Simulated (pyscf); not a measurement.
Structures and frequencies: ωB97X-D3(BJ)/def2-SVP in PySCF.

Task: PBE/def2-TZVP puts the barrier of H₂N–InH–OH (SMILES [NH2][InH][OH]) + H₂ (SMILES [H][H]) → H₂N–InH₂ (SMILES [NH2][InH2]) + H₂O (SMILES O) (four-centre exchange; singlet surface; In–O, H–H broken, H–In, H–O formed) at 66.8 kJ/mol and the reaction energy at +13.1 kJ/mol, from the separated reactants. What do PBE0-D3(BJ)/def2-TZVP, M06-2X/def2-TZVP, ωB97M-D3(BJ)/def2-TZVP give on the same structures?

Result: PBE0-D3(BJ): ΔE‡ = 69.0 kJ/mol, ΔE = +5.9 kJ/mol; M06-2X: ΔE‡ = 82.1 kJ/mol, ΔE = +25.3 kJ/mol; ωB97M-D3(BJ): ΔE‡ = 80.6 kJ/mol, ΔE = +7.1 kJ/mol. PBE's barrier lies under all of them, by 2.2 to 15.3 kJ/mol. Its reaction energy lies among theirs. On the product side the descent ends in an adduct with a In–O contact, 45.4 kJ/mol under the separated species and 110.0 kJ/mol under the saddle at ωB97X-D3(BJ)/def2-TZVP. What is counted as broken (In–O) persists as a longer contact in the product adduct; parting that adduct is a step of its own. At the saddle there is also a short H–In contact that neither side keeps. One saddle was located; it need not be the lowest between these sides. Elements past Kr carry the def2 core potentials, without spin-orbit coupling.
